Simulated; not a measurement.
```yaml
crystal:
  periodic: [false, false, false]
  atoms:
    - {symbol: F, position_ang: [-1.565696, 1.327919, 0.920961]}
    - {symbol: C, position_ang: [-0.357199, 0.779259, 0.582893]}
    - {symbol: C, position_ang: [-0.030528, 0.621740, -0.903833]}
    - {symbol: C, position_ang: [0.670039, -0.703792, -0.532324]}
    - {symbol: C, position_ang: [-0.197403, -0.722431, 0.728265]}
    - {symbol: F, position_ang: [0.360996, -1.195450, 1.885951]}
    - {symbol: H, position_ang: [0.430568, 1.308684, 1.127402]}
    - {symbol: H, position_ang: [-0.943061, 0.449456, -1.476563]}
    - {symbol: H, position_ang: [0.556956, 1.404367, -1.379547]}
    - {symbol: H, position_ang: [0.587062, -1.545093, -1.217358]}
    - {symbol: H, position_ang: [1.717408, -0.547200, -0.269812]}
    - {symbol: H, position_ang: [-1.152143, -1.232460, 0.567963]}
basis:
  gaussian: {orbitals: ANO-RCC-VTZP, fitting: {mean_field: def2-universal-jkfit}}
magnetization: {spin_polarized: true, initial_magnetization: 1}
hamiltonian: {xc: {name: PBE0-DH}}
```

```sh
$ dft run in.yaml --threads 4 --pin off --events-out ev --progress --plain --max-ram 10444MiB
```

(1) How does the program answer? (Estimate.)

Results:

(1) The calculation gave: The input was rejected before any iteration.
```
Error: a molecule whose nuclei and cores have a total charge of 48 cannot have a net charge of 0 together with 1 unpaired electrons
```
